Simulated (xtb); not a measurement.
**doublet [C6H6]+: levels of theory compared**

We compute a comparison of 3 runs (GFN2-xTB, GFN0-xTB, GFN1-xTB) of doublet [C6H6]+. 

Program for the calculation: xtb 6.7.1.

5 further runs of the same task are left out: 5 set aside as unsound or not needed.

## 1. The structure to begin with

[C6H6]+: 12 atoms, total charge +1, spin state doublet. SMILES of the parent species: `C#CCC#CC`. The shape is that of a GFN2-xTB optimisation. That shape belongs to the parent species and isn't relaxed for this state.

Bond lengths: C1–C2 1.196 Å, C2–C3 1.453 Å, C3–C4 1.455 Å, C4–C5 1.198 Å, C5–C6 1.447 Å, C1–H7 1.048 Å, C3–H8 1.096 Å, C3–H9 1.096 Å, C6–H10 1.090 Å, C6–H11 1.090 Å, C6–H12 1.090 Å. Some angles: C1–C2–C3 178.6°, C2–C3–C4 110.4°, C3–C4–C5 178.8°, C4–C5–C6 179.2°, C2–C1–H7 179.2°, C2–C3–H8 109.4°, C2–C3–H9 109.3°, C4–C3–H8 109.6°, C4–C3–H9 109.6°, C5–C6–H10 110.1°.

## 2. Energy and forces at GFN2-xTB (run 1)

geom.xyz

```xyz
12

C      1.33619000    -2.78690000    -0.32394000
C      0.62248000    -2.07296000     0.31734000
C     -0.23331000    -1.17712000     1.07658000
C     -0.32347000     0.11793000     0.41913000
C     -0.38297000     1.17549000    -0.14020000
C     -0.46522000     2.46013000    -0.80096000
H      1.95818000    -3.42423000    -0.87722000
H     -1.23422000    -1.61598000     1.16171000
H      0.17906000    -1.04936000     2.08396000
H     -0.11400000     3.24735000    -0.13372000
H      0.15380000     2.45531000    -1.69789000
H     -1.49653000     2.67034000    -1.08479000
```

Command:

```bash
$ xtb --gfn2 --grad -c 1 -u 1 -- geom.xyz > xtb.out 2> xtb.err
```

What it wrote:

```text
* xtb version 6.7.1
[...]
          :  # basis functions                  30          :
[...]
          :  # electrons                        29          :
[...]
          :  Hamiltonian                  GFN2-xTB          :
[...]
          :  net charge                          1          :
          :  unpaired electrons                  1          :
[...]
   *** convergence criteria satisfied after 16 iterations ***
[...]
         ::                     SUMMARY                     ::
         :::::::::::::::::::::::::::::::::::::::::::::::::::::
         :: total energy             -15.270568424510 Eh    ::
         :: gradient norm              0.107848912123 Eh/a0 ::
         :: HOMO-LUMO gap              6.157033075163 eV    ::
         ::.................................................::
         :: SCC energy               -15.671051479568 Eh    ::
         :: -> isotropic ES            0.090977091346 Eh    ::
         :: -> anisotropic ES         -0.025141035113 Eh    ::
         :: -> anisotropic XC          0.021709311738 Eh    ::
         :: -> dispersion             -0.005099491533 Eh    ::
         :: repulsion energy           0.400483055058 Eh    ::
         :: add. restraining           0.000000000000 Eh    ::
         :: total charge               1.000000000000 e     ::
         :::::::::::::::::::::::::::::::::::::::::::::::::::::
[...]
        15        1.0171           -0.6004787             -16.3399 (HOMO)
        16                         -0.3742119             -10.1828 (LUMO)
[...]
     #   Z          covCN         q      C6AA      α(0)
     1   6 C        1.909    -0.014    31.467     9.059
     2   6 C        1.979     0.048    29.827     8.820
     3   6 C        3.806    -0.023    20.979     6.520
     4   6 C        1.979     0.036    30.130     8.864
     5   6 C        1.960     0.057    29.631     8.791
     6   6 C        3.753    -0.108    22.623     6.782
     7   1 H        0.928     0.167     1.284     1.772
     8   1 H        0.924     0.192     1.142     1.671
     9   1 H        0.924     0.192     1.142     1.671
    10   1 H        0.925     0.161     1.323     1.799
    11   1 H        0.925     0.131     1.531     1.935
    12   1 H        0.925     0.162     1.312     1.792
[...]
     #   Z sym  total        # sym  WBO       # sym  WBO       # sym  WBO
 ---------------------------------------------------------------------------
     1   6 C    3.844 --     2 C    2.681     7 H    0.949
     2   6 C    3.943 --     1 C    2.681     3 C    1.090
     3   6 C    3.984 --     4 C    1.121     2 C    1.090     8 H    0.833
                             9 H    0.833
     4   6 C    3.918 --     5 C    2.488     3 C    1.121
     5   6 C    3.911 --     4 C    2.488     6 C    1.168
     6   6 C    3.943 --     5 C    1.168    11 H    0.938    10 H    0.876
                            12 H    0.872
     7   1 H    0.972 --     1 C    0.949
     8   1 H    0.957 --     3 C    0.833
     9   1 H    0.957 --     3 C    0.833
    10   1 H    0.948 --     6 C    0.876
    11   1 H    0.979 --     6 C    0.938
[...]
molecular dipole:
                 x           y           z       tot (Debye)
 q only:       -0.156      -0.069       0.275
   full:       -0.164      -0.097       0.304       0.911
molecular quadrupole (traceless):
[...]
          | TOTAL ENERGY              -15.270568424510 Eh   |
          | GRADIENT NORM               0.107848912123 Eh/α |
          | HOMO-LUMO GAP               6.157033075163 eV   |
           -------------------------------------------------
[...]
```

Standard error:

```text
normal termination of xtb
```

Run time: 0.029 s. Hardware: 1 thread of Intel Xeon 6975P-C (Granite Rapids), shared host.

## 3. Energy and gradient at GFN0-xTB (run 2)

in.coord

```
$coord angs
     1.3361900    -2.7869000    -0.3239400  C
     0.6224800    -2.0729600     0.3173400  C
    -0.2333100    -1.1771200     1.0765800  C
    -0.3234700     0.1179300     0.4191300  C
    -0.3829700     1.1754900    -0.1402000  C
    -0.4652200     2.4601300    -0.8009600  C
     1.9581800    -3.4242300    -0.8772200  H
    -1.2342200    -1.6159800     1.1617100  H
     0.1790600    -1.0493600     2.0839600  H
    -0.1140000     3.2473500    -0.1337200  H
     0.1538000     2.4553100    -1.6978900  H
    -1.4965300     2.6703400    -1.0847900  H
$end
```

Command:

```bash
$ xtb --grad --gfn 0 --chrg 1 --uhf 1 -- in.coord | tee in.out
```

What it wrote (excerpt; [...] marks lines left out):

```text
* xtb version 6.7.1
[...]
          :  # basis functions                  36          :
[...]
          :  # electrons                        29          :
[...]
 Zeroth order Hamiltonian       ...        0 min,  0.000 sec ( 12.432%)
[...]
         ::                     SUMMARY                     ::
         :::::::::::::::::::::::::::::::::::::::::::::::::::::
         :: total energy             -14.127538881910 Eh    ::
         :: gradient norm              0.093627583682 Eh/a0 ::
         :: HOMO-LUMO gap              5.930477753102 eV    ::
         ::.................................................::
         :: H0 energy                -15.875073028174 Eh    ::
         :: repulsion energy           0.403014439832 Eh    ::
         :: electrostat energy         1.347058422840 Eh    ::
         :: -> Gsolv                   0.000000000000 Eh    ::
         ::    -> Gsasa                0.000000000000 Eh    ::
         ::    -> Gshift               0.000000000000 Eh    ::
         :: dispersion energy         -0.002538716408 Eh    ::
         :: short-range corr.          0.000000000000 Eh    ::
         :: add. restraining           0.000000000000 Eh    ::
         :: total charge               1.000000000000 e     ::
         :::::::::::::::::::::::::::::::::::::::::::::::::::::
[...]
        15        1.0977           -0.4386649             -11.9367 (HOMO)
        16                         -0.2207239              -6.0062 (LUMO)
[...]
          | TOTAL ENERGY              -14.127538881910 Eh   |
          | GRADIENT NORM               0.093627583682 Eh/α |
          | HOMO-LUMO GAP               5.930477753102 eV   |
           -------------------------------------------------
[...]
```

Standard error:

```text
normal termination of xtb
```

Wall time 0.029 s (1 thread of Intel Xeon 6975P-C (Granite Rapids), shared host).

## 4. Energy and gradient at GFN1-xTB (run 3)

input.xyz

```xyz
12
start
C      1.33619000    -2.78690000    -0.32394000
C      0.62248000    -2.07296000     0.31734000
C     -0.23331000    -1.17712000     1.07658000
C     -0.32347000     0.11793000     0.41913000
C     -0.38297000     1.17549000    -0.14020000
C     -0.46522000     2.46013000    -0.80096000
H      1.95818000    -3.42423000    -0.87722000
H     -1.23422000    -1.61598000     1.16171000
H      0.17906000    -1.04936000     2.08396000
H     -0.11400000     3.24735000    -0.13372000
H      0.15380000     2.45531000    -1.69789000
H     -1.49653000     2.67034000    -1.08479000
```

Command:

```bash
$ xtb input.xyz --grad --chrg 1 --uhf 1 --json --gfn 1 > out.txt 2> xtb.err
```

What it wrote:

```text
* xtb version 6.7.1
[...]
          :  # basis functions                  36          :
[...]
          :  # electrons                        29          :
[...]
          :  Hamiltonian                  GFN1-xTB          :
[...]
          :  net charge                          1          :
          :  unpaired electrons                  1          :
[...]
   *** convergence criteria satisfied after 16 iterations ***
[...]
         ::                     SUMMARY                     ::
         :::::::::::::::::::::::::::::::::::::::::::::::::::::
         :: total energy             -15.245723709398 Eh    ::
         :: gradient norm              0.104238963371 Eh/a0 ::
         :: HOMO-LUMO gap              6.284051024674 eV    ::
         ::.................................................::
         :: SCC energy               -15.631055208884 Eh    ::
         :: -> electrostatic           0.104919198293 Eh    ::
         :: repulsion energy           0.389023554725 Eh    ::
         :: dispersion energy         -0.003692055240 Eh    ::
         :: halogen bond corr.         0.000000000000 Eh    ::
         :: add. restraining           0.000000000000 Eh    ::
         :: total charge               1.000000000000 e     ::
         :::::::::::::::::::::::::::::::::::::::::::::::::::::
[...]
        15        1.0228           -0.6432175             -17.5028 (HOMO)
        16                         -0.4122829             -11.2188 (LUMO)
[...]
     #   Z sym  total        # sym  WBO       # sym  WBO       # sym  WBO
 ---------------------------------------------------------------------------
     1   6 C    3.860 --     2 C    2.669     7 H    0.965     4 C    0.102
     2   6 C    3.935 --     1 C    2.669     3 C    1.078
     3   6 C    3.987 --     4 C    1.102     2 C    1.078     8 H    0.861
                             9 H    0.861
     4   6 C    3.899 --     5 C    2.480     3 C    1.102     1 C    0.102
     5   6 C    3.883 --     4 C    2.480     6 C    1.137
     6   6 C    3.958 --     5 C    1.137    11 H    0.950    10 H    0.903
                            12 H    0.900
     7   1 H    0.978 --     1 C    0.965
     8   1 H    0.976 --     3 C    0.861
     9   1 H    0.976 --     3 C    0.861
    10   1 H    0.964 --     6 C    0.903
    11   1 H    0.989 --     6 C    0.950
[...]
          | TOTAL ENERGY              -15.245723709398 Eh   |
          | GRADIENT NORM               0.104238963371 Eh/α |
          | HOMO-LUMO GAP               6.284051024674 eV   |
           -------------------------------------------------
[...]
```

Standard error:

```text
normal termination of xtb
```

It took 0.03 s on 1 thread of Intel Xeon 6975P-C (Granite Rapids), shared host.

## 5. Overview of the runs

```
run     level  energy (Eh)  HOMO energy (eV)  LUMO energy (eV)  dispersion energy (kJ/mol)  wall time
  1  GFN2-xTB   -15.270568            -16.34            -10.18                      -13.39    0.029 s
  2  GFN0-xTB   -14.127539            -11.94             -6.01                       -6.67    0.029 s
  3  GFN1-xTB   -15.245724            -17.50            -11.22                       -9.69     0.03 s
```

## 6. Results

| quantity | value |
| --- | --- |
| run 3: total energy | -15.24572 Eh |
| run 3: HOMO energy (partly filled) | -17.50 eV |
| run 3: LUMO energy | -11.22 eV |
| run 3: dispersion energy | -9.69 kJ/mol |
| run 3: largest force on an atom | 3.306 eV/Å |

In words: Force-field and semi-empirical energies have zeros of their own, so their totals don't compare. All runs together took 0.088 s, the longest 0.03 s.
